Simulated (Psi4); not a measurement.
**UMN15/6-311+G(d,p) (sweep point 7) run of O2F (SMILES [O]OF)**

What is the energy change on altering one bond length of O2F at UMN15/6-311+G** (sweep point 7)? 

The results are computed with Psi4 1.11.

1 further run of the same task is left out (it didn't finish).

## (1) The system as given

The species is O2F (3 atoms), meant as a doublet with charge 0. As SMILES, `[O]OF`. Geometry: relaxed at GFN2-xTB.

Bond lengths: O1–O2 1.194 Å. A long bond or contact: O2–F3 1.563 Å.

## (2) A single-point energy at UMN15/6-311+G(d,p) (sweep point 7)

File input.in:

```
memory 1600 mb

molecule {
  0 2
  O      0.949760    -0.292600     0.491570
  O      0.124690     0.486900     0.122000
  F     -1.074440    -0.194290    -0.613560
  symmetry c1
}

set reference uks
set puream true
set scf_type pk
set dft_radial_points 99
set dft_spherical_points 590
set maxiter 150

energy_value, wavefunction = energy("mn15/6-311+G**", return_wfn=True)
```

Launch:

```console
$ psi4 -n 1 input.in input.out
```

input.out:

```text
[...]
  Running in c1 symmetry.
[...]
  Nuclear repulsion =   69.253937683562086
[...]
  Multiplicity = 2
[...]
  Nalpha       = 13
  Nbeta        = 12
[...]
    Number of basis functions: 66
[...]
   @UKS iter   1:  -249.80520967775874   -3.66519e-01   8.20721e-03 DIIS/ADIIS
[...]
   @UKS iter  13:  -249.89880482843762   -1.98231e-08   5.13278e-07 DIIS
[...]
   @S^2 Observed:                7.845195530E-01
[...]
    Orbital Energies [Eh]
    ---------------------
    Alpha Occupied:
       1A    -24.284694     2A    -19.081265     3A    -18.997870
       4A     -1.430500     5A     -1.204418     6A     -0.909870
       7A     -0.684974     8A     -0.677402     9A     -0.661333
      10A     -0.482900    11A     -0.470153    12A     -0.432663
      13A     -0.392405
    Alpha Virtual:
      14A     -0.117425    15A      0.131010    16A      0.145229
      17A      0.182224    18A      0.182932    19A      0.251506
      20A      0.255117    21A      0.260987    22A      0.268012
      23A      0.307943    24A      0.318918    25A      0.368777
[...]
  @UKS Final Energy:  -249.89880482843762
   => Energetics <=
    Nuclear Repulsion Energy =             69.2539376835620857
    One-Electron Energy =                -482.8236917781056263
    Two-Electron Energy =                 179.3293634374954024
    DFT Exchange-Correlation Energy =     -15.6584141713894809
    Empirical Dispersion Energy =           0.0000000000000000
    VV10 Nonlocal Energy =                  0.0000000000000000
    Total Energy =                       -249.8988048284376191
[...]
 Multipole Moments:
 ------------------------------------------------------------------------------------
     Multipole            Electronic (a.u.)      Nuclear  (a.u.)        Total (a.u.)
 ------------------------------------------------------------------------------------
 L = 1.  Multiply by 2.5417464519 to convert [e a0] to [Debye]
 Dipole X            :         -0.5223996            1.1049693            0.5825698
 Dipole Y            :          0.0522448            0.1743288            0.2265736
 Dipole Z            :          0.0000000            0.0000000            0.0000000
 Magnitude           :                                                    0.6250785
[...]
```

Wall time 13 s (1 thread of Intel Xeon Platinum 8488C (Sapphire Rapids), shared host); peak memory 0.94 GiB.

## (3) The distorted shape

File fo2.dat:

```
memory 1600 MB

molecule system {
  0 2
  O      1.362320    -0.682373     0.676366
  O      0.124690     0.486900     0.122000
  F     -1.074440    -0.194290    -0.613560
  symmetry c1
}

set basis 6-311+G**
set reference uks
set puream true
set scf_type pk
set dft_radial_points 99
set dft_spherical_points 590
set maxiter 150

e, wfn = energy("mn15", return_wfn=True)
print_variables()
```

Launch:

```console
$ psi4 -n 1 fo2.dat fo2.out
```

fo2.out:

```text
[...]
  Running in c1 symmetry.
[...]
  Nuclear repulsion =   56.898057474478222
[...]
  Multiplicity = 2
[...]
  Nalpha       = 13
  Nbeta        = 12
[...]
    Number of basis functions: 66
[...]
   @UKS iter   1:  -249.53185399777618   -7.96285e-01   1.13097e-02 ADIIS/DIIS
[...]
   @UKS iter  22:  -249.78097841298282   -9.35024e-08   7.24881e-07 DIIS
[...]
   @S^2 Observed:                1.115385857E+00
[...]
    Orbital Energies [Eh]
    ---------------------
    Alpha Occupied:
       1A    -24.341979     2A    -19.022273     3A    -18.993908
       4A     -1.272242     5A     -1.107136     6A     -0.985700
       7A     -0.594963     8A     -0.557474     9A     -0.545517
      10A     -0.523115    11A     -0.488189    12A     -0.473575
      13A     -0.427946
    Alpha Virtual:
      14A     -0.174220    15A     -0.114031    16A      0.132363
      17A      0.173029    18A      0.189857    19A      0.193418
      20A      0.243865    21A      0.255559    22A      0.257021
      23A      0.306641    24A      0.318882    25A      0.354395
[...]
  @UKS Final Energy:  -249.78097841298282
   => Energetics <=
    Nuclear Repulsion Energy =             56.8980574744782217
    One-Electron Energy =                -458.7581863657362646
    Two-Electron Energy =                 167.6119542749186451
    DFT Exchange-Correlation Energy =     -15.5328037966434049
    Empirical Dispersion Energy =           0.0000000000000000
    VV10 Nonlocal Energy =                  0.0000000000000000
    Total Energy =                       -249.7809784129828188
[...]
 Multipole Moments:
 ------------------------------------------------------------------------------------
     Multipole            Electronic (a.u.)      Nuclear  (a.u.)        Total (a.u.)
 ------------------------------------------------------------------------------------
 L = 1.  Multiply by 2.5417464519 to convert [e a0] to [Debye]
 Dipole X            :         -0.8920034            1.2390953            0.3470919
 Dipole Y            :         -0.0274665            0.0577548            0.0302883
 Dipole Z            :          0.0000000            0.0000000            0.0000000
 Magnitude           :                                                    0.3484109
[...]
```

Wall time 18 s (1 thread of Intel Xeon Platinum 8488C (Sapphire Rapids), shared host); peak memory 0.89 GiB.

## (4) Summary of results

At UMN15/6-311+G** (sweep point 7):

| quantity | value |
| --- | --- |
| first shape: total energy | -249.89880 Eh |
| first shape: dipole moment | 1.59 D |
| first shape: HOMO energy (highest over α and β) | -10.68 eV |
| first shape: LUMO energy (lowest over α and β) | -3.84 eV |
| first shape: ⟨S²⟩ | 0.785 |
| distorted shape: total energy | -249.78098 Eh |
| distorted shape: dipole moment | 0.89 D |
| distorted shape: HOMO energy (highest over α and β) | -11.49 eV |
| distorted shape: LUMO energy (lowest over α and β) | -4.74 eV |
| distorted shape: ⟨S²⟩ | 1.115 |
| energy change with the O1–O2 bond stretched from 1.194 to 1.791 Å | 3.206 eV |

**Reading.** With the O1–O2 bond stretched from 1.194 to 1.791 Å the energy rises by 3.21 eV (309 kJ/mol). The first shape isn't relaxed at this level, so the change isn't measured from a minimum. ⟨S²⟩ (distorted shape) is 1.12 where a pure doublet has 0.75: the reference is spin-contaminated.
